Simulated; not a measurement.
The input, for the program:

```yaml
crystal:
  periodic: [false, false, false]
  atoms:
    - {symbol: B, position_ang: [-3.014080, 0.000000, 0.000000]}
    - {symbol: H, position_ang: [-3.610813, 1.033571, 0.000000]}
    - {symbol: H, position_ang: [-3.610814, -1.033571, 0.000000]}
    - {symbol: H, position_ang: [-1.904080, 0.000000, 0.000000]}
    - {symbol: Br, position_ang: [0.522920, 0.000000, 0.000000]}
basis:
  gaussian: {orbitals: cc-pVDZ}
magnetization: {spin_polarized: false, initial_magnetization: 1}
correlation: {method: ccsdt_q, electrons: outside_noble_gas}
```

```sh
$ dft run in.yaml --threads 1 --pin off --events-out ev --progress --plain --max-ram 2393MiB
```

Q: Roughly how long does this take on 1 thread of Intel Xeon 6975P-C, shared host, and how much host memory?

A: 34 s wall and 0.72 GiB.

```
1037 factors; integrals over basis functions are off by at most 2.4e-7 eV
mean field evaluation 1: about -70713.7228 eV, gradient 1.2e1 eV
mean field evaluation 2: about -70713.7419 eV, gradient 1.2e1 eV
mean field evaluation 4: about -70715.4790 eV, gradient 1.7e0 eV
mean field evaluation 8: about -70715.5037 eV, gradient 7.8e-2 eV
mean field evaluation 16: about -70715.4753 eV, gradient 3.3e-1 eV
mean field evaluation 32: about -70715.2899 eV, gradient 1.3e-4 eV
mean field evaluation 64: about -70715.2964 eV, gradient 5.4e-1 eV
mean field evaluation 96: about -70715.5022 eV, gradient 2.1e-1 eV
mean field evaluation 128: about -70715.3009 eV, gradient 6.8e-2 eV
mean field evaluation 160: about -70715.2880 eV, gradient 5.6e-1 eV
...
mean field -70715.50382814 eV, -2598.7468329941 hartree, gradient 3.6e-6 eV, S^2 0.750000; 13 other end points of the search recorded, 0 dependent functions left out
...
determinant -70715.50382814 eV, -2598.7468329941 hartree, with singles and doubles -70721.71738674 eV, -2598.9751770611 hartree
determinant -70715.30091438 eV, -2598.7393760509 hartree, with singles and doubles -70721.50876686 eV, -2598.9675104218 hartree
determinant -70715.28989793 eV, -2598.7389712039 hartree, with singles and doubles -70721.49879825 eV, -2598.9671440821 hartree
determinant -70715.50382814 eV, -2598.7468329941 hartree, with singles and doubles -70721.71735367 eV, -2598.9751758458 hartree
determinant -70715.30091438 eV, -2598.7393760509 hartree, with singles and doubles -70721.50874474 eV, -2598.9675096087 hartree
determinant -70715.28989793 eV, -2598.7389712039 hartree, with singles and doubles -70721.49878492 eV, -2598.9671435923 hartree
15 core orbitals not correlated: weight in the atoms' cores, before any rotation towards them, 1.000 or more for the frozen orbitals, at most 0.000 for the correlated occupied ones
reference -70715.50382814 eV, -2598.7468329941 hartree; 7, 6 occupied and 34, 35 virtual orbitals, 1037 factors
second order -5.13955387 eV of doubles, -0.06525304 eV of singles
...
cycle   7  -6.30065358 eV  change   -3.6e-5 eV  update   3.1e-4
cycle   8  -6.30078722 eV  change   -1.3e-4 eV  update   1.7e-4
cycle   9  -6.30077975 eV  change    7.5e-6 eV  update   9.8e-5
cycle  10  -6.30072814 eV  change    5.2e-5 eV  update   4.8e-5
cycle  11  -6.30073022 eV  change   -2.1e-6 eV  update   2.2e-5
cycle  12  -6.30074745 eV  change   -1.7e-5 eV  update   1.1e-5
cycle  13  -6.30075438 eV  change   -6.9e-6 eV  update   5.8e-6
cycle  14  -6.30075863 eV  change   -4.3e-6 eV  update   3.1e-6
cycle  15  -6.30075882 eV  change   -1.9e-7 eV  update   1.6e-6
cycle  16  -6.30075814 eV  change    6.8e-7 eV  update   1.0e-6
perturbative correction -0.00508164 eV, -0.0001867468 hartree
Total energy: -70721.80966792 eV, -2598.9785683317 hartree
```
